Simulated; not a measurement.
## Molecular dynamics of CH2O2

Input file:

```yaml
crystal:
  periodic: [false, false, false]
  atoms:
    - { symbol: O, position_ang: [-0.374809, -0.438923, 1.208591] }
    - { symbol: C, position_ang: [-0.222958, -0.364199, 0.01792] }
    - { symbol: O, position_ang: [0.469484, 0.602261, -0.61515] }
    - { symbol: H, position_ang: [-0.626868, -1.074074, -0.732991] }
    - { symbol: H, position_ang: [0.805051, 1.201335, 0.080131] }
basis:
  gaussian: { orbitals: cc-pVDZ }
hamiltonian:
  xc: b3lyp
  dispersion: d4
md:
  timestep: 0.5
  n_steps: 400
  ensemble: nve
  temperature: 300.0
  initial_velocities: maxwell_boltzmann
  seed: 129397
scf:
  lower_state_search: "off"
```

Run as:

```bash
$ dft run input.yaml --threads 1 --pin off --max-ram 2048MiB --backend cpu --events-out ev --progress --plain --runs-dir out
```

It starts from a relaxed structure.

Output, in part (step lines, the closing report, with atoms numbered from 0):

```
md step     0: t =     0.00 fs  T =   300.0 K  F+E_penalty+E_count = -5164.06584657 eV  E_kin = 0.116334 eV  conserved = -5163.94951257 eV  (14 SCF iters)
md step     1: t =     0.50 fs  T =   293.3 K  F+E_penalty+E_count = -5164.06318845 eV  E_kin = 0.113724 eV  conserved = -5163.94946463 eV  (19 SCF iters)
md step     2: t =     1.00 fs  T =   275.0 K  F+E_penalty+E_count = -5164.05597391 eV  E_kin = 0.106630 eV  conserved = -5163.94934414 eV  (19 SCF iters)
md step     3: t =     1.50 fs  T =   249.8 K  F+E_penalty+E_count = -5164.04608408 eV  E_kin = 0.096883 eV  conserved = -5163.94920088 eV  (19 SCF iters)
md step     4: t =     2.00 fs  T =   223.5 K  F+E_penalty+E_count = -5164.03577078 eV  E_kin = 0.086687 eV  conserved = -5163.94908413 eV  (19 SCF iters)
md step     5: t =     2.50 fs  T =   200.8 K  F+E_penalty+E_count = -5164.02687934 eV  E_kin = 0.077852 eV  conserved = -5163.94902749 eV  (19 SCF iters)
md step     6: t =     3.00 fs  T =   183.8 K  F+E_penalty+E_count = -5164.02030823 eV  E_kin = 0.071266 eV  conserved = -5163.94904226 eV  (19 SCF iters)
md step     7: t =     3.50 fs  T =   172.0 K  F+E_penalty+E_count = -5164.01582665 eV  E_kin = 0.066711 eV  conserved = -5163.94911572 eV  (19 SCF iters)
[... lines left out ...]
md step   397: t =   198.50 fs  T =   108.8 K  F+E_penalty+E_count = -5163.99151483 eV  E_kin = 0.042189 eV  conserved = -5163.94932552 eV  (19 SCF iters)
md step   398: t =   199.00 fs  T =   109.8 K  F+E_penalty+E_count = -5163.99195497 eV  E_kin = 0.042597 eV  conserved = -5163.94935770 eV  (19 SCF iters)
md step   399: t =   199.50 fs  T =   104.1 K  F+E_penalty+E_count = -5163.98967141 eV  E_kin = 0.040371 eV  conserved = -5163.94930006 eV  (19 SCF iters)
md step   400: t =   200.00 fs  T =    93.6 K  F+E_penalty+E_count = -5163.98550251 eV  E_kin = 0.036314 eV  conserved = -5163.94918883 eV  (19 SCF iters)
Total energy: -5163.98564988 eV, -189.7729723578 hartree
Atom 0 at    -0.359809    -0.439100     1.205832 Å, force    -0.581615     0.066167    -0.312637 eV/Å
Atom 1 at    -0.247179    -0.349282     0.006286 Å, force     0.926777    -0.497442     1.139524 eV/Å
Atom 2 at     0.478206     0.585248    -0.601345 Å, force    -0.006906     1.334174    -0.363857 eV/Å
Atom 3 at    -0.566582    -1.084510    -0.741203 Å, force    -0.417128    -0.277097    -0.220051 eV/Å
Atom 4 at     0.656860     1.306870     0.051649 Å, force     0.078872    -0.625802    -0.242979 eV/Å
Dipole moment:     0.060919     0.196354    -0.261445 e Å
```

The steps, from the saved trajectory:

| time (fs) | T (K) | potential energy less start (eV) | conserved less start (meV/atom) |
| --- | --- | --- | --- |
| 0.0 | 300 | 0.000 | 0.00 |
| 6.5 | 76 | 0.087 | 0.11 |
| 13.0 | 127 | 0.067 | 0.06 |
| 19.5 | 144 | 0.061 | 0.08 |
| 26.0 | 221 | 0.031 | 0.05 |
| 32.5 | 131 | 0.066 | 0.05 |
| 39.0 | 73 | 0.089 | 0.11 |
| 45.5 | 232 | 0.027 | 0.02 |
| 52.0 | 161 | 0.054 | 0.10 |
| 58.5 | 99 | 0.078 | 0.06 |
| 65.0 | 151 | 0.058 | 0.08 |
| 71.5 | 175 | 0.049 | 0.05 |
| 78.0 | 180 | 0.047 | 0.05 |
| 84.5 | 77 | 0.087 | 0.10 |
| 91.0 | 186 | 0.044 | 0.03 |
| 97.5 | 187 | 0.044 | 0.10 |
| 104.0 | 107 | 0.075 | 0.04 |
| 110.5 | 144 | 0.061 | 0.08 |
| 117.0 | 183 | 0.046 | 0.04 |
| 123.5 | 159 | 0.055 | 0.07 |
| 130.0 | 101 | 0.078 | 0.09 |
| 136.5 | 167 | 0.052 | 0.03 |
| 143.0 | 196 | 0.041 | 0.09 |
| 149.5 | 147 | 0.060 | 0.03 |
| 156.0 | 63 | 0.092 | 0.12 |
| 162.5 | 253 | 0.018 | 0.01 |
| 169.0 | 111 | 0.074 | 0.10 |
| 175.5 | 169 | 0.051 | 0.05 |
| 182.0 | 80 | 0.086 | 0.07 |
| 188.5 | 243 | 0.023 | 0.08 |
| 195.0 | 138 | 0.063 | 0.05 |

The run went to its last step. The conserved energy stayed within 0.12 meV per atom of its start (net change 0.065 meV per atom), so the integration is sound. The temperature averaged 0.50 of the 300 K drawn at the start: a run that starts near a minimum puts about half its kinetic energy into the potential. A run of 0.2 ps of so small a system gives no equilibrium averages.

The same pairs are bonded in the first frame and the last. Pairs count as bonded within 1.25 times the sum of covalent radii (0.12 Å more for H–H).

Last frame:

```xyz
5
Properties=species:S:1:pos:R:3
O -0.360 -0.439 1.206
C -0.247 -0.349 0.006
O 0.478 0.585 -0.601
H -0.567 -1.085 -0.741
H 0.657 1.307 0.052
```

Run time: 7.8 min on 1 thread of Arm Neoverse N1 (shared host), peak memory 0.088 GiB.
